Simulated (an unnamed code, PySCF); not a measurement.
Gas-phase enthalpy of formation at 298 K, by the atomisation route, of [C-]#[N+]C (SMILES; C2H3N). Structures are relaxed separately at B3LYP-D3(BJ)/def2-TZVP in the unnamed code. Valence correlation only, unless marked. UHF or UKS for open shells. Spin-orbit coupling is left out. Non-relativistic. CBS(X,Y): correlation extrapolated as X^-3; Hartree-Fock from the larger set. Thermal terms are rigid-rotor harmonic-oscillator values from B3LYP-D3(BJ) frequencies (PySCF) at 298.15 K and 1 atm. 1 Eh = 627.5095 kcal/mol.

```json
[
 {"species": "[C-]#[N+]C", "count": "1", "E, CCSD(T)/CBS(cc-pVTZ,cc-pVQZ) (unnamed code) (Eh)": "-132.54821", "E, PBE/def2-TZVPD (unnamed code) (Eh)": "-132.59551", "measured ΔHf at 0 K (kcal/mol)": "-", "H(298) - H(0) of the element (kcal/mol)": "-"},
 {"species": "C atom", "count": "2", "E, CCSD(T)/CBS(cc-pVTZ,cc-pVQZ) (unnamed code) (Eh)": "-37.78949", "E, PBE/def2-TZVPD (unnamed code) (Eh)": "-37.79605", "measured ΔHf at 0 K (kcal/mol)": "169.98", "H(298) - H(0) of the element (kcal/mol)": "0.25"},
 {"species": "H atom", "count": "3", "E, CCSD(T)/CBS(cc-pVTZ,cc-pVQZ) (unnamed code) (Eh)": "-0.49995", "E, PBE/def2-TZVPD (unnamed code) (Eh)": "-0.49962", "measured ΔHf at 0 K (kcal/mol)": "51.63", "H(298) - H(0) of the element (kcal/mol)": "1.01"},
 {"species": "N atom", "count": "1", "E, CCSD(T)/CBS(cc-pVTZ,cc-pVQZ) (unnamed code) (Eh)": "-54.52999", "E, PBE/def2-TZVPD (unnamed code) (Eh)": "-54.53224", "measured ΔHf at 0 K (kcal/mol)": "112.53", "H(298) - H(0) of the element (kcal/mol)": "1.04"}
]
```

Molecule: zero-point energy 28.28, H(298) - H(0) 3.00 kcal/mol. The route leaves out scalar relativity and anharmonic zero-point terms, the atoms' spin-orbit terms, and in the frozen-core level the core correlation. Atomic data: G2/97 table in ASE.

**Question.** Work out De, D0 and ΔHf at 0 and 298 K at both levels, and their differences from the tabulated measured value.

**Answer.** 
The atoms' values sum to 607.38 (0 K) and 4.57 (thermal), in kcal/mol.
- CCSD(T)/CBS(cc-pVTZ,cc-pVQZ): De = 589.48; D0 = 589.48 - 28.28 = 561.20; ΔHf(0 K) = 607.38 - 561.20 = 46.18; ΔHf(298 K) = 46.18 + 3.00 - 4.57 = 44.61; difference +5.5.
- PBE/def2-TZVPD: De = 610.13; D0 = 610.13 - 28.28 = 581.85; ΔHf(0 K) = 607.38 - 581.85 = 25.53; ΔHf(298 K) = 25.53 + 3.00 - 4.57 = 23.96; difference -15.1.
Measured: 39.1 kcal/mol (CRC Handbook, as tabulated in the package chemicals). This older value is probably too low, so the differences aren't the levels' true errors: part of the +5.5 comes from the reference, and part from the core correlation left out.
